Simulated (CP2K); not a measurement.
# A workflow on SiNH4O (SMILES N[SiH]O)

Wanted: a geometry optimisation (GFN1-xTB), then a geometry optimisation (GFN1-xTB), then a geometry optimisation (GFN1-xTB), then a structure relaxation (GFN1-xTB), then a geometry optimisation (GFN1-xTB), then a geometry optimisation (GFN1-xTB) of SiNH4O. 

The calculation is run with CP2K 2026.2.

3 further runs of the same task are left out: 1 that didn't finish, 2 set aside as unsound or not needed.

### Step 1. The molecule

The species is SiNH4O (7 atoms), meant as a doublet with charge 0. As SMILES, `N[SiH]O`. One bond was lengthened or shortened from a relaxed shape. The run starts from this shape.

Bond lengths: N1–Si2 1.723 Å, Si2–O3 1.649 Å, N1–H4 1.008 Å, N1–H5 1.009 Å, Si2–H6 1.500 Å, O3–H7 0.961 Å. Angles: N1–Si2–O3 109.4°, N1–Si2–H6 104.3°, O3–Si2–H6 112.7°, Si2–N1–H4 120.5°, Si2–N1–H5 118.7°, Si2–O3–H7 115.8°, H4–N1–H5 110.8°.

### Step 2. A geometry optimisation at GFN1-xTB (held atoms (6, 2), held value 1.5001 angstrom, restraint k 0.5 a.u.) (run 1)

File mol.inp:

```
&GLOBAL
  PROJECT_NAME mol
  RUN_TYPE GEO_OPT
  PRINT_LEVEL LOW
&END GLOBAL

&FORCE_EVAL
  METHOD Quickstep
  &DFT
    MULTIPLICITY 2
    UKS T
    &QS
      METHOD XTB
      EPS_DEFAULT 1.0E-10
      &XTB
        GFN_TYPE 1
        CHECK_ATOMIC_CHARGES F
      &END XTB
    &END QS
    &POISSON
      PERIODIC NONE
      POISSON_SOLVER ANALYTIC
    &END POISSON
    &SCF
      SCF_GUESS ATOMIC
      EPS_SCF 1.0E-07
      MAX_SCF 150
      ADDED_MOS 4
      &DIAGONALIZATION
        ALGORITHM STANDARD
      &END DIAGONALIZATION
      &MIXING
        METHOD BROYDEN_MIXING
        ALPHA 0.3
        NBUFFER 8
      &END MIXING
    &END SCF
    &PRINT
      &MOMENTS
        PERIODIC F
        REFERENCE COM
        MAX_MOMENT 1
      &END MOMENTS
      &MULLIKEN OFF
      &END MULLIKEN
      &HIRSHFELD OFF
      &END HIRSHFELD
    &END PRINT
  &END DFT
  &SUBSYS
    &CELL
      ABC 19.3 18.5 19
      PERIODIC NONE
    &END CELL
    &COORD
      N     -0.694899     0.548301    -0.575201
      Si     0.293101     0.159001     0.781299
      O      1.622901    -0.672399     0.270299
      H     -0.355899     1.168101    -1.294801
      H     -1.685799     0.673201    -0.432901
      H     -0.599100    -0.661900     1.664700
      H      1.480901    -1.282399    -0.459001
    &END COORD
    &TOPOLOGY
      &CENTER_COORDINATES
      &END CENTER_COORDINATES
    &END TOPOLOGY
    &COLVAR
      &DISTANCE
        ATOMS 6 2
      &END DISTANCE
    &END COLVAR
  &END SUBSYS
&END FORCE_EVAL

&MOTION
  &GEO_OPT
    OPTIMIZER BFGS
    MAX_ITER 100
    MAX_FORCE 0.001
    RMS_FORCE 6.7E-04
  &END GEO_OPT
  &CONSTRAINT
    &COLLECTIVE
      COLVAR 1
      INTERMOLECULAR T
      TARGET [angstrom] 1.5001
      &RESTRAINT
        K 0.5
      &END RESTRAINT
    &END COLLECTIVE
  &END CONSTRAINT
  &PRINT
    &TRAJECTORY
      &EACH
        GEO_OPT 1
      &END EACH
    &END TRAJECTORY
    &FORCES ON
      &EACH
        GEO_OPT 1
      &END EACH
    &END FORCES
    &RESTART OFF
    &END RESTART
    &RESTART_HISTORY OFF
    &END RESTART_HISTORY
  &END PRINT
&END MOTION
```

Started as:

```bash
$ OMP_NUM_THREADS=1 cp2k.psmp -i mol.inp -o mol.out
```

What it wrote, shortened:

```text
CP2K| version string:                                       CP2K version 2026.2
[...]
 GLOBAL| Method name                                                        CP2K
[...]
 GLOBAL| Run type                                                        GEO_OPT
[...]
                             - Atoms:                                          7
[...]
                             - Spherical basis functions:                     25
[...]
 Number of electrons:                                                         10
[...]
     1 NoMix/Diag. 0.30E+00    0.0     0.34819706       -11.8315972853 -1.18E+01
[...]
  *** SCF run converged in    36 steps ***
[...]
 ENERGY| Total FORCE_EVAL ( QS ) energy [hartree]            -11.941570943876325
[...]
 OPT| Step number                                                              0
[...]
 OPT| Total energy [hartree]                                      -11.9415709439
[...]
 OPT| Step number                                                             32
[...]
 OPT| Total energy [hartree]                                      -11.9541808248
[...]
 OPT| Step number                                                             33
[...]
 OPT| Total energy [hartree]                                      -11.9541810714
[...]
 ***                    GEOMETRY OPTIMIZATION COMPLETED                      ***
[...]
    22 Broy./Diag. 0.30E+00    0.0     0.00000005       -11.9542144627  3.99E-09
  *** SCF run converged in    22 steps ***
[...]
 TB_DIPOLE| Moment [Debye]          0.61255295       0.49053004      -0.62577415
 TB_DIPOLE| Derivative [a.u.]       0.00000000       0.00000000       0.00000000
 ENERGY| Total FORCE_EVAL ( QS ) energy [hartree]            -11.954181125801563
[...]
```

Wall time 3.6 s (1 thread of Intel Xeon Platinum 8488C (Sapphire Rapids), shared host); peak memory 0.2 GiB.

The path in brief:

| step | energy from the first frame kept (eV) |
| --- | --- |
| 1 | 0.0000 |
| 3 | -0.0650 |
| 5 | -0.1242 |
| 7 | -0.1702 |
| 9 | -0.2013 |
| 11 | -0.2212 |
| 13 | -0.2310 |
| 15 | -0.2348 |
| 17 | -0.2364 |
| 19 | -0.2382 |
| 21 | -0.2387 |
| 23 | -0.2390 |
| 25 | -0.2395 |
| 27 | -0.2400 |
| 29 | -0.2401 |
| 31 | -0.2403 |
| 33 | -0.2403 |
| 34 | -0.2403 |

After the run. Bond lengths: N1–Si2 1.741 Å, Si2–O3 1.614 Å, N1–H4 1.007 Å, N1–H5 1.006 Å, Si2–H6 1.496 Å, O3–H7 0.946 Å. Angles: N1–Si2–O3 107.1°, N1–Si2–H6 103.5°, O3–Si2–H6 104.9°, Si2–N1–H4 122.8°, Si2–N1–H5 124.1°, Si2–O3–H7 177.8°, H4–N1–H5 109.2°.

[end of part 1 of 3]
